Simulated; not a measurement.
Mulliken charges of C$_{4}$H$_{5}$F (`FC1C=CC1`) from PBE/def2-TZVPP (PBE0-D4/def2-TZVP geometry).

```
atom   x (Å)   y (Å)   z (Å)  charge (e)
  F1  -1.770   0.700  -0.819      -0.202
  C2  -0.413   0.550  -0.622       0.168
  C3   0.145  -0.834  -0.783      -0.170
  C4   0.627  -0.860   0.461      -0.127
  C5   0.040   0.473   0.859      -0.075
  H6   0.087   1.328  -1.207       0.047
  H7   0.187  -1.510  -1.628       0.115
  H8   1.256  -1.561   0.997       0.112
  H9  -0.808   0.415   1.544       0.073
 H10   0.731   1.248   1.201       0.059
```

Problem. By hand: the dipole of these point charges (1 e Å = 4.8032 D).

Solution. Σ q r = (0.331, -0.016, 0.122) e Å, of length 0.353 e Å = 1.70 D.

Problem. How does the dipole of the full density compare? (An estimate is asked.)

Solution. The program gave: (0.353, -0.061, 0.101) e Å, 1.79 D; the point charges give 0.95 times that, at 8° from its direction.

Point charges leave out the atoms' own dipoles, such as those of lone pairs, and Mulliken's split depends on the basis, so the close match here is no proof of good charges.

Wall-clock times of runs on this molecule (10 atoms): PBE0-D4/def2-TZVPP single point, 3.7 s; PBE0-D4/def2-TZVP relaxation, 47 s; PBE0-D4/def2-TZVP vibrational analysis, 3.6 min. They ran on 2 threads (processor not recorded). The program was a development build.
